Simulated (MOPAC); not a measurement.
# PM6-ORG run of C3H8O2 (2-methoxyethanol)

What is the vertical ionisation energy of C3H8O2 (2-methoxyethanol) at PM6-ORG? 

Program for the calculation: MOPAC 23.2.5.

16 further runs of the same task are left out: 3 that didn't finish, 13 set aside as unsound or not needed.

## Step 1: The structure to begin with

C3H8O2: 13 atoms, total charge 0, spin state singlet. As SMILES, `COCCO`. Geometry: optimised at PM6-ORG. This is a higher conformer, about 14 kJ/mol above the lowest found by a separate search.

Bond lengths: C1–O2 1.422 Å, O2–C3 1.424 Å, C3–C4 1.547 Å, C4–O5 1.415 Å, C1–H6 1.103 Å, C1–H7 1.104 Å, C1–H8 1.103 Å, C3–H9 1.109 Å, C3–H10 1.108 Å, C4–H11 1.110 Å, C4–H12 1.109 Å, O5–H13 0.946 Å. Some angles: C1–O2–C3 114.6°, O2–C3–C4 103.5°, C3–C4–O5 111.7°, O2–C1–H6 104.3°, O2–C1–H7 111.9°, O2–C1–H8 111.8°, O2–C3–H9 111.6°, O2–C3–H10 111.2°, C4–C3–H9 111.3°, C4–C3–H10 110.5°.

## Step 2: Vibrational wavenumbers at PM6-ORG

The input, calc.mop:

```
THERMO(200,600,200) FORCE PM6-ORG AUX(PRECISION=6) THREADS=1
frequencies of C3H8O2
COCCO
C      1.388758 +1     0.810012 +1     1.171617 +1
O      0.107934 +1     0.458797 +1     0.662280 +1
C      0.082711 +1     0.177040 +1    -0.733835 +1
C     -1.368442 +1    -0.300257 +1    -0.979945 +1
O     -1.570397 +1    -1.621833 +1    -0.517327 +1
H      1.217128 +1     0.982725 +1     2.247547 +1
H      2.121333 +1    -0.004803 +1     1.039750 +1
H      1.775985 +1     1.733010 +1     0.707466 +1
H      0.816639 +1    -0.608880 +1    -1.005525 +1
H      0.299071 +1     1.085541 +1    -1.329759 +1
H     -2.101315 +1     0.394664 +1    -0.519755 +1
H     -1.557622 +1    -0.347152 +1    -2.071520 +1
H     -1.450289 +1    -1.630885 +1     0.420685 +1
```

Started as:

```console
$ mopac calc.mop
```

calc.out:

```text
MOPAC v23.2.5
PM6-ORG CALCULATION RESULTS
[...]
           Empirical Formula: C3 H8 O2  =    13 atoms
      MOLECULAR POINT GROUP   :   C1
[...]
 DIPOLE           X         Y         Z       TOTAL
 POINT-CHG.    -1.979     1.015    -1.480     2.671
 HYBRID        -0.162    -0.378     0.184     0.450
 SUM           -2.141     0.637    -1.296     2.582
          GRADIENT NORM =   0.06611
[...]
          ZERO POINT ENERGY      64.454 KCAL/MOL
[...]
 FREQUENCY            59.21         C  1 -- O  2         +24.1% (917.8%)      0.0%
[...]
 FREQUENCY           121.99         C  4 -- O  5         +19.3% (355.8%)      0.0%
[...]
 FREQUENCY          2824.28         C  1 -- H  6         +66.9% ( 82.7%)     99.7%
[...]
 FREQUENCY          2858.55         C  3 -- H 10         +36.0% ( 60.6%)     97.8%
[...]
 FREQUENCY          2861.15         C  4 -- H 11         +34.6% ( 59.4%)     97.6%
[...]
 FREQUENCY          3156.58         O  5 -- H 13         +99.5% ( 99.9%)     99.7%
[...]
   TEMP. (K)   PARTITION FUNCTION   H.O.F.    ENTHALPY  HEAT CAPACITY ENTROPY
                                   KCAL/MOL   CAL/MOLE    CAL/K/MOL  CAL/K/MOL
 298.00  VIB.     0.3932D+02                  2469.3061    16.6266    15.5827
         ROT.     0.9549D+05                   888.2803     2.9808    25.7675
         INT.     0.3754D+07                  3357.5864    19.6074    41.3502
         TRA.     0.6417D+27                  1480.4672     4.9680    38.9014
         TOT.                      -92.620    4838.0535    24.5754    80.2516
 200.00  VIB.     0.9910D+01                  1129.9376    10.9593    10.2074
         ROT.     0.5250D+05                   596.1613     2.9808    24.5789
[...]
           FORCE CONSTANT IN CARTESIAN COORDINATES (Millidynes/A)
    ATOM   CHEMICAL       X               Y               Z
   NUMBER   SYMBOL  FORCE CONSTANT  FORCE CONSTANT  FORCE CONSTANT
      1       C        7.475290        7.784770        7.184229
      2       O        7.220227        5.823345        0.979194
      3       C        7.133738        7.719769        7.350582
      4       C        6.854205        7.620314        7.604835
      5       O        2.418694        5.042569        5.635676
      6       H        1.022717        3.865271        0.432512
      7       H        1.401692        1.152483        2.822432
      8       H        1.392489        1.112250        2.863866
      9       H        1.189584        2.031918        2.528292
     10       H        0.852402        1.701604        3.143920
[...]
 * JOB ENDED NORMALLY *
[...]
```

Run time: 0.27 s. Hardware: 1 thread of Arm Neoverse N1, shared host.

## Step 3: The doublet cation: the energy at PM6-ORG

The input, job.mop:

```
PM6-ORG UHF DISP 1SCF CHARGE=1 THREADS=1 AUX(PRECISION=6)
energy of C3H8O2

C      1.388758 +1     0.810012 +1     1.171617 +1
O      0.107934 +1     0.458797 +1     0.662280 +1
C      0.082711 +1     0.177040 +1    -0.733835 +1
C     -1.368442 +1    -0.300257 +1    -0.979945 +1
O     -1.570397 +1    -1.621833 +1    -0.517327 +1
H      1.217128 +1     0.982725 +1     2.247547 +1
H      2.121333 +1    -0.004803 +1     1.039750 +1
H      1.775985 +1     1.733010 +1     0.707466 +1
H      0.816639 +1    -0.608880 +1    -1.005525 +1
H      0.299071 +1     1.085541 +1    -1.329759 +1
H     -2.101315 +1     0.394664 +1    -0.519755 +1
H     -1.557622 +1    -0.347152 +1    -2.071520 +1
H     -1.450289 +1    -1.630885 +1     0.420685 +1
```

Started as:

```console
$ mopac job.mop
```

job.out, shortened:

```text
MOPAC v23.2.5
PM6-ORG CALCULATION RESULTS
[...]
           Empirical Formula: C3 H8 O2  =    13 atoms
      MOLECULAR POINT GROUP   :   C1
[...]
     SCF FIELD WAS ACHIEVED
[...]
                              SUM =        144.57775 KCAL/MOL = FINAL HEAT OF FORMATION
          TOTAL ENERGY            =      -1060.53004 EV
          ELECTRONIC ENERGY       =      -3778.19375 EV
          CORE-CORE REPULSION     =       2717.66372 EV
          COSMO AREA              =        118.65 SQUARE ANGSTROMS
          COSMO VOLUME            =        102.56 CUBIC ANGSTROMS
          IONIZATION POTENTIAL    =         16.030290 EV
          ALPHA SOMO LUMO (EV)    =        -16.048 -6.353
          BETA  SOMO LUMO (EV)    =        -16.030 -9.665
          NO. OF ALPHA ELECTRONS  =         16
          NO. OF BETA  ELECTRONS  =         15
          MOLECULAR WEIGHT        =         76.0950         POINT GROUP:  C1
[...]
                             CARTESIAN COORDINATES
   1    C        1.388758000     0.810012000     1.171617000
[...]
              NET ATOMIC CHARGES AND DIPOLE CONTRIBUTIONS
  ATOM NO.   TYPE          CHARGE      No. of ELECS.   s-Pop       p-Pop
    1          C           0.034918        3.9651     1.02182     2.94326
    2          O           0.067550        5.9325     1.91108     4.02137
    3          C          -0.000769        4.0008     1.07439     2.92638
    4          C           0.203464        3.7965     1.01371     2.78282
    5          O          -0.494451        6.4945     1.89966     4.59480
    6          H           0.130271        0.8697     0.86973
    7          H           0.138938        0.8611     0.86106
    8          H           0.138086        0.8619     0.86191
    9          H           0.145826        0.8542     0.85417
   10          H           0.144147        0.8559     0.85585
   11          H           0.072788        0.9272     0.92721
   12          H           0.113911        0.8861     0.88609
[...]
 DIPOLE           X         Y         Z       TOTAL
 POINT-CHG.     4.408     4.037     1.228     6.102
 HYBRID         0.237     0.012     0.518     0.570
 SUM            4.645     4.048     1.747     6.404
[...]
                    (S**2)  =    0.759549
[...]
 * JOB ENDED NORMALLY *
[...]
```

Run time: 0.06 s. Hardware: 1 thread of Arm Neoverse N1, shared host.

## Step 4: What came out

At PM6-ORG:

```
                                          quantity           value
                 run 2, PM6-ORG: heat of formation  -92.6 kcal/mol
        run 2, PM6-ORG: lowest harmonic wavenumber         59 cm⁻¹
       run 2, PM6-ORG: highest harmonic wavenumber       3157 cm⁻¹
                 run 2, PM6-ORG: zero-point energy    269.7 kJ/mol
                      doublet cation: total energy    -38.97376 Eh
        doublet cation: HOMO energy (over α and β)       -16.03 eV
        doublet cation: LUMO energy (over α and β)        -9.66 eV
                 doublet cation: dispersion energy   -77.70 kJ/mol
                 doublet cation: heat of formation  144.6 kcal/mol
                              doublet cation: ⟨S²⟩           0.760
vertical ionisation energy (to the doublet cation)       10.286 eV
```

In words: Removing an electron at fixed nuclei costs 10.29 eV (237 kcal/mol). All 33 modes (run 2, PM6-ORG) are real, so the shape is a minimum at this level.
